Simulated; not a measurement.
Which isomer of BH6N2+ gives these data?

These gas-phase data were calculated for one isomer of BH6N2+ at PBE0-D3(BJ)/def2-SVP (harmonic, unscaled wavenumbers; equilibrium rotational constants with average atomic masses):

```
rotational constants            : 43.36, 8.328, 7.258 GHz
all wavenumbers above 1500 cm⁻¹ : 3690, 3597, 3539, 3513, 3428, 2742, 1641, 1614, 1605
```

Candidates:

(1) `NB[NH3+]`, a singlet
(2) `[BH2-]1[NH2+][NH2+]1`, a singlet
(3) `BN[NH3+]`, a singlet

Problem. Which structure fits?

Solution. Candidate (1). 5 modes lie between 3250 and 3800 cm⁻¹, one for each N–H bond, while (2) has 4, (3) has 4.

The same quantities for all candidates:

```tsv
	rotational constants (GHz)	wavenumbers above 1500 cm⁻¹	E above the lowest, PBE0-D3(BJ)/def2-SVP (kcal/mol)
(1)	43.36, 8.328, 7.258	3690, 3597, 3539, 3513, 3428, 2742, 1641, 1614, 1605	0.0
(2)	20.35, 17.87, 11.85	3592, 3586, 3495, 3476, 2806, 2661, 1621, 1586	70.3
(3)	43.71, 9.638, 8.261	3622, 3447, 3440, 3358, 2771, 2621, 1632, 1617, 1545, 1517	65.1
```

Each candidate is one conformer. Programs: an electronic-structure code.

Time and hardware: 6 timed runs behind this (inputs of 9 atoms) took 6.3 to 60 s of wall time each (median 34 s), on one thread of Arm Neoverse V2. The hosts were shared, so the times are rough. The program was a development build.
